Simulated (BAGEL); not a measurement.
# PBE0/cc-pVTZ (density fitting with cc-pvqz-jkfit) run of [CH3]− (SMILES [CH3-])

Aim: the energy change on altering one bond length of [CH3]− at PBE0/cc-pVTZ (density fitting with cc-pvqz-jkfit), from 2 runs. 

Program for the calculation: BAGEL 1.2.2.

### 1 Starting point

[CH3]− has 4 atoms, charge -1, and is taken as a singlet. SMILES: `[CH3-]`. The shape is that of a PBE0-D4/def2-TZVPD optimisation.

Bond lengths: C1–H2 1.111 Å, C1–H3 1.111 Å, C1–H4 1.111 Å. Angles: H2–C1–H3 104.7°, H2–C1–H4 104.7°, H3–C1–H4 104.7°.

### 2 A single-point energy at PBE0/cc-pVTZ (density fitting with cc-pvqz-jkfit)

input.json

```json
{ "bagel" : [

{
  "title" : "molecule",
  "basis" : "cc-pvtz.json",
  "df_basis" : "cc-pvqz-jkfit",
  "angstrom" : true,
  "geometry" : [
    { "atom" : "C", "xyz" : [   -0.146350,   -0.155270,    0.261210 ] },
    { "atom" : "H", "xyz" : [    0.134550,    0.900100,    0.465250 ] },
    { "atom" : "H", "xyz" : [   -0.783290,   -0.107350,   -0.647820 ] },
    { "atom" : "H", "xyz" : [    0.795090,   -0.637480,   -0.078660 ] }
  ]
},
{ "title" : "ks", "xc_func" : "pbe0", "charge" : -1 },
{ "title" : "print", "file" : "orbitals.molden", "orbitals" : true }

]}
```

The basis set cc-pVTZ is read from a file made from the Basis Set Exchange's data (not shown).

Launch:

```bash
$ BAGEL_NUM_THREADS=1 BAGEL input.json > input.out
```

What it wrote:

```text
* using 1 threads per process

  ===============================================================
  ===============================================================

  *** Geometry ***

  { "atom" : "C", "xyz" : [     -0.276561,     -0.293418,      0.493615 ] },
  { "atom" : "H", "xyz" : [      0.254263,      1.700942,      0.879195 ] },
  { "atom" : "H", "xyz" : [     -1.480204,     -0.202862,     -1.224202 ] },
  { "atom" : "H", "xyz" : [      1.502502,     -1.204663,     -0.148646 ] },

  Number of auxiliary basis functions:      259

  Since a DF basis is specified, we compute 2- and 3-index integrals:
    o Being stored without compression. Storage requirement is 0.011 GB

  Number of basis functions:       72
  Number of electrons      :        9

    * METHOD: MOLECULE                             0.05

  *** Kohn-Sham DFT ***

    * Removing 4811 points whose weight is below 1.00e-10
    * Grid points: 54813

  === Nuclear Repulsion ===
     9.4756652257

       - DIIS with orbital gradients will be used.

  === KS iteration (pbe0 / cc-pvtz.json) ===
      0        -26.41645669          0.13186692           0.08
      1        -34.22869982          0.11889618           0.08
      2        -34.83564707          0.12776043           0.07
      3        -39.71996128          0.01662883           0.07
      4        -39.76069155          0.00998678           0.07
      5        -39.77367748          0.00462632           0.07
      6        -39.77655375          0.00170645           0.07
      7        -39.77703364          0.00023704           0.07
      8        -39.77704267          0.00001800           0.07
      9        -39.77704272          0.00000349           0.07
     10        -39.77704272          0.00000031           0.07
     11        -39.77704272          0.00000004           0.07
     12        -39.77704272          0.00000001           0.07
    * SCF iteration converged.

    * Permanent dipole moment:
           (   -0.283789,    -0.301107,     0.506552) a.u.

    * METHOD: KS                                   1.09

    * METHOD: PRINT                                0.01

  ===============================================================
```

Run time: 1.3 s. Hardware: 1 thread of Arm Neoverse V2, shared host; peak memory 0.2 GiB.

### 3 The distorted shape

job.json

```json
{ "bagel" : [

{
  "title" : "molecule",
  "basis" : "cc-pvtz.json",
  "df_basis" : "cc-pvqz-jkfit",
  "angstrom" : true,
  "geometry" : [
    { "atom" : "C", "xyz" : [    0.617976,   -0.212774,    1.352043 ] },
    { "atom" : "H", "xyz" : [    0.898876,    0.842596,    1.556083 ] },
    { "atom" : "H", "xyz" : [   -0.783290,   -0.107350,   -0.647820 ] },
    { "atom" : "H", "xyz" : [    1.559416,   -0.694984,    1.012173 ] }
  ]
},
{ "title" : "ks", "xc_func" : "pbe0", "charge" : -1 },
{ "title" : "print", "file" : "orbitals.molden", "orbitals" : true }

]}
```

The basis set cc-pVTZ is read from a file made from the Basis Set Exchange's data (not shown).

Launch:

```bash
$ BAGEL_NUM_THREADS=1 BAGEL job.json > job.out
```

What it wrote:

```text
* using 1 threads per process

  ===============================================================
  ===============================================================

  *** Geometry ***

  { "atom" : "C", "xyz" : [      1.167805,     -0.402085,      2.554991 ] },
  { "atom" : "H", "xyz" : [      1.698629,      1.592276,      2.940571 ] },
  { "atom" : "H", "xyz" : [     -1.480204,     -0.202862,     -1.224202 ] },
  { "atom" : "H", "xyz" : [      2.946869,     -1.313329,      1.912730 ] },

  Number of auxiliary basis functions:      259

  Since a DF basis is specified, we compute 2- and 3-index integrals:
    o Being stored without compression. Storage requirement is 0.011 GB

  Number of basis functions:       72
  Number of electrons      :        9

    * METHOD: MOLECULE                             0.05

  *** Kohn-Sham DFT ***

    * Removing 3738 points whose weight is below 1.00e-10
    * Grid points: 55886

  === Nuclear Repulsion ===
     7.6765031903

       - DIIS with orbital gradients will be used.

  === KS iteration (pbe0 / cc-pvtz.json) ===
      0        -25.72395037          0.11406948           0.09
      1        -32.78889625          0.08054977           0.08
      2        -33.51219186          0.11523300           0.07
      3        -38.55477310          0.05433850           0.07
      4        -38.75433608          0.05503746           0.07
      5        -38.76711684          0.05647569           0.07
      6        -39.25575643          0.04334576           0.07
      7        -39.53610000          0.02173222           0.07
      8        -39.63562521          0.00764690           0.07
      9        -39.64680055          0.00392711           0.07
     10        -39.65031553          0.00037839           0.07
     11        -39.65035440          0.00006453           0.07
     12        -39.65035520          0.00002223           0.07
     13        -39.65035535          0.00000279           0.07
     14        -39.65035535          0.00000072           0.07
     15        -39.65035535          0.00000005           0.07
     16        -39.65035535          0.00000002           0.07
     17        -39.65035535          0.00000001           0.07
    * SCF iteration converged.

    * Permanent dipole moment:
           (   -1.588293,    -0.254528,    -1.209410) a.u.

    * METHOD: KS                                   1.47

    * METHOD: PRINT                                0.01

  ===============================================================
```

It took 1.7 s on 1 thread of Arm Neoverse V2, shared host; peak memory 0.2 GiB.

### 4 Summary of results

Level: PBE0/cc-pVTZ (density fitting with cc-pvqz-jkfit).

| quantity | value |
| --- | --- |
| first shape: total energy | -39.77704 Eh |
| first shape: HOMO energy | 2.50 eV |
| first shape: LUMO energy | 7.42 eV |
| first shape: HOMO–LUMO gap (to an unbound level, set by the basis) | 4.91 eV |
| distorted shape: total energy | -39.65036 Eh |
| distorted shape: HOMO energy | 0.67 eV |
| distorted shape: LUMO energy | 4.06 eV |
| distorted shape: HOMO–LUMO gap (to an unbound level, set by the basis) | 3.40 eV |
| energy change with the C1–H3 bond stretched from 1.111 to 2.444 Å | 3.447 eV |

What this shows: With the C1–H3 bond stretched from 1.111 to 2.444 Å the energy rises by 3.45 eV (333 kJ/mol). The HOMO (first shape) lies at positive energy, 2.50 eV, from the functional's self-interaction, a short basis or an electron that isn't bound; only total energies against the neutral tell. The HOMO (distorted shape) lies at positive energy, 0.67 eV, from the functional's self-interaction, a short basis or an electron that isn't bound; only total energies against the neutral tell.
